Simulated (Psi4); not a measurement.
# B3LYP/def2-TZVPP run of SiH3F (SiFH3)

Aim: the energy change on altering one bond length of SiH3F (SiFH3) at B3LYP/def2-TZVPP, from 2 runs. 

The calculation is run with Psi4 1.11.

1 further run of the same task is left out (set aside as unsound or not needed).

**1. The system as given**

The species is SiH3F (5 atoms), meant as a singlet with charge 0. As SMILES, `[H][Si]([H])([H])F`. The shape is that of a GFN2-xTB optimisation.

Bond lengths: Si1–F2 1.606 Å, Si1–H3 1.454 Å, Si1–H4 1.454 Å, Si1–H5 1.454 Å. Angles: F2–Si1–H3 105.1°, F2–Si1–H4 105.2°, F2–Si1–H5 105.1°, H3–Si1–H4 113.4°, H3–Si1–H5 113.5°, H4–Si1–H5 113.4°.

**2. Energy and gradient at B3LYP/def2-TZVPP**

The input, fh3si.dat:

```
memory 1600 MB

molecule mol {
  0 1
  Si
  F 1 R2
  H 1 R3 2 A3
  H 1 R4 3 A4 2 D4
  H 1 R5 3 A5 2 D5

  R2 = 1.605741
  R3 = 1.453907
  A3 = 105.09502
  R4 = 1.454081
  A4 = 113.43858
  D4 = 114.34149
  R5 = 1.453972
  A5 = 113.47154
  D5 = -114.28784
  units angstrom
  symmetry c1
  no_reorient
  no_com
}

set {
  basis                def2-TZVPP
  reference            rks
  puream               true
  e_convergence        1e-09
  d_convergence        1e-08
  scf_type             pk
  dft_radial_points    99
  dft_spherical_points 590
}

result, w = gradient('b3lyp', return_wfn=True)
```

Command:

```
$ psi4 -i fh3si.dat -o fh3si.out -n 1
```

fh3si.out:

```text
[...]
  Running in c1 symmetry.
[...]
  Nuclear repulsion =   63.339558461450181
[...]
  Multiplicity = 1
[...]
  Nalpha       = 13
  Nbeta        = 13
[...]
    Number of basis functions: 115
[...]
   @RKS iter   1:  -391.19643310202451   -3.63453e-01   4.23093e-03 DIIS/ADIIS
[...]
   @RKS iter   9:  -391.26872540631308   -5.74119e-12   1.94906e-09 DIIS
[...]
    Orbital Energies [Eh]
    ---------------------
    Doubly Occupied:
       1A    -66.143294     2A    -24.666013     3A     -5.304000
       4A     -3.664158     5A     -3.660711     6A     -3.660708
       7A     -1.181780     8A     -0.568947     9A     -0.455074
      10A     -0.448686    11A     -0.448665    12A     -0.354464
      13A     -0.354462
[...]
  @RKS Final Energy:  -391.26872540631308
   => Energetics <=
    Nuclear Repulsion Energy =             63.3395584614501814
    One-Electron Energy =                -668.6158699946735169
    Two-Electron Energy =                 240.3010898926005154
    DFT Exchange-Correlation Energy =     -26.2935037656902608
    Empirical Dispersion Energy =           0.0000000000000000
    VV10 Nonlocal Energy =                  0.0000000000000000
    Total Energy =                       -391.2687254063130240
[...]
 Multipole Moments:
 ------------------------------------------------------------------------------------
     Multipole            Electronic (a.u.)      Nuclear  (a.u.)        Total (a.u.)
 ------------------------------------------------------------------------------------
 L = 1.  Multiply by 2.5417464519 to convert [e a0] to [Debye]
 Dipole X            :         -0.0002543            0.0001077           -0.0001466
 Dipole Y            :         -0.0002407            0.0001167           -0.0001240
 Dipole Z            :          3.0725498           -3.6917096           -0.6191598
 Magnitude           :                                                    0.6191599
[...]
  -Total Gradient:
     Atom            X                  Y                   Z
    ------   -----------------  -----------------  -----------------
       1        0.000007121555     0.000018305067    -0.017166849464
       2        0.000039793545     0.000029959942    -0.005338974984
       3       -0.000011961622    -0.006752738807     0.007529226855
       4        0.005796520261     0.003348219766     0.007457086671
       5       -0.005831562442     0.003356075257     0.007516774779
[...]
```

Run time: 20 s. Hardware: 1 thread of Intel Xeon Platinum 8488C (Sapphire Rapids), shared host; peak memory 0.67 GiB.

**3. The distorted shape at the same level**

The input, calc.py:

```python
import psi4

psi4.set_memory('1600 MB')
psi4.set_num_threads(1)
psi4.set_output_file('run.log', False)

mol = psi4.geometry("""
0 1
Si    -1.681868    -0.010574     0.372767
F     -1.670308    -0.030924     1.978337
H      1.400270     0.011030    -0.482220
H     -2.390448     1.207136     0.012977
H     -2.382318    -1.223804    -0.016433
units angstrom
symmetry c1
no_reorient
no_com
""")

psi4.set_options({
    'basis': 'def2-TZVPP',
    'reference': 'rks',
    'puream': True,
    'e_convergence': 1e-09,
    'd_convergence': 1e-08,
    'scf_type': 'pk',
    'dft_radial_points': 99,
    'dft_spherical_points': 590,
})

e_tot, wfn = psi4.gradient('b3lyp', return_wfn=True)
psi4.oeprop(wfn, 'MAYER_INDICES', 'DIPOLE', 'LOWDIN_CHARGES')
print('gradient / Eh bohr^-1')
print(e_tot.np.round(6))
print(f'energy = {wfn.energy():.10f} Eh')
```

Command:

```
$ python calc.py
```

run.log:

```text
[...]
  Running in c1 symmetry.
[...]
  Nuclear repulsion =   59.639983770048495
[...]
  Multiplicity = 1
[...]
  Nalpha       = 13
  Nbeta        = 13
[...]
    Number of basis functions: 115
[...]
   @RKS iter   1:  -390.99015416341422   -3.43600e-01   4.54795e-03 DIIS/ADIIS
[...]
   @RKS iter  11:  -391.10718996460224   -1.42677e-11   6.42550e-09 DIIS
[...]
    Orbital Energies [Eh]
    ---------------------
    Doubly Occupied:
       1A    -66.204072     2A    -24.702745     3A     -5.359222
       4A     -3.719104     5A     -3.717823     6A     -3.714727
       7A     -1.214594     8A     -0.587512     9A     -0.483689
      10A     -0.479602    11A     -0.463148    12A     -0.385002
      13A     -0.245955
[...]
  @RKS Final Energy:  -391.10718996460224
   => Energetics <=
    Nuclear Repulsion Energy =             59.6399837700484952
    One-Electron Energy =                -660.2679649216245252
    Two-Electron Energy =                 235.6597045467077010
    DFT Exchange-Correlation Energy =     -26.1389133597339267
    Empirical Dispersion Energy =           0.0000000000000000
    VV10 Nonlocal Energy =                  0.0000000000000000
    Total Energy =                       -391.1071899646022416
[...]
  -Total Gradient:
     Atom            X                  Y                   Z
    ------   -----------------  -----------------  -----------------
       1       -0.024941618645     0.000075466740    -0.012409953704
       2       -0.004839959552    -0.000118400593     0.004855291298
       3        0.031419393712     0.000207339708    -0.007589965344
       4       -0.000805026208    -0.008759365793     0.007425472178
       5       -0.000846691330     0.008595149070     0.007698660849
[...]
 Multipole Moments:
 ------------------------------------------------------------------------------------
     Multipole            Electronic (a.u.)      Nuclear  (a.u.)        Total (a.u.)
 ------------------------------------------------------------------------------------
 L = 1.  Multiply by 2.5417464519 to convert [e a0] to [Debye]
 Dipole X            :         78.3140910          -79.2766944           -0.9626034
 Dipole Y            :          0.8169998           -0.8163428            0.0006570
 Dipole Z            :        -42.8868612           42.5908269           -0.2960343
 Magnitude           :                                                    1.0070958
[...]
```

The script printed:

```text
gradient / Eh bohr^-1
[[-2.4942e-02  7.5000e-05 -1.2410e-02]
 [-4.8400e-03 -1.1800e-04  4.8550e-03]
 [ 3.1419e-02  2.0700e-04 -7.5900e-03]
 [-8.0500e-04 -8.7590e-03  7.4250e-03]
 [-8.4700e-04  8.5950e-03  7.6990e-03]]
energy = -391.1071899646 Eh
```

Run time: 20 s. Hardware: 1 thread of Intel Xeon Platinum 8488C (Sapphire Rapids), shared host; peak memory 0.68 GiB.

**4. Results**

At B3LYP/def2-TZVPP:

```
                                                          quantity          value
                                         first shape: total energy  -391.26873 Eh
                                        first shape: dipole moment         1.57 D
                                          first shape: HOMO energy       -9.65 eV
                                          first shape: LUMO energy       -0.48 eV
                                        first shape: HOMO–LUMO gap        9.16 eV
                             first shape: largest force on an atom     0.883 eV/Å
                                     distorted shape: total energy  -391.10719 Eh
                                    distorted shape: dipole moment         2.56 D
                                      distorted shape: HOMO energy       -6.69 eV
                                      distorted shape: LUMO energy       -4.08 eV
                                    distorted shape: HOMO–LUMO gap        2.61 eV
                         distorted shape: largest force on an atom     1.662 eV/Å
energy change with the Si1–H3 bond stretched from 1.454 to 3.199 Å       4.396 eV
```

In words: One bond (distorted shape) is far stretched, which a spin-restricted single reference describes badly; a broken-symmetry solution may lie lower. With the Si1–H3 bond stretched from 1.454 to 3.199 Å the energy rises by 4.40 eV (101 kcal/mol). The first shape isn't relaxed at this level, so the change isn't measured from a minimum. A restricted reference can't describe the breaking bond well at this length. The largest force (first shape) is 0.88 eV/Å: the shape isn't a stationary point for this species at this level.
